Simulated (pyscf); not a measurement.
Single points on ωB97X-D3(BJ)/def2-SVP structures (PySCF, gas phase).

Q: How much does it cost (ΔH, 298 K, ωB97M-D3(BJ)/def2-TZVP) to split `[F][W]([F])([SH])[SH]` [singlet] at its H–S bond into [F–W(F)(=S)–SH]• + H•?

A: H–S to [F–W(F)(=S)–SH]• + H•: 53.8 kcal/mol. The 7 functionals that were run give +49.1 (r²SCAN) to +54.0 kcal/mol (ωB97X-D3(BJ)). The radical is drawn with a W=S double bond, which puts the unpaired electron on W; where the spin really sits was not checked. The reactant is d² W(IV) and is taken as a closed-shell singlet; its triplet, which may lie lower, is not compared here. Other isomers of F–W(F)(SH)–SH [singlet], [F–W(F)(=S)–SH]• were not searched in full and may lie lower. Open-shell species with a d-block atom are single-reference here; other states, and whether the spin sits on metal or ligand, were not checked. Elements past Kr carry the def2 core potentials, without spin-orbit coupling.
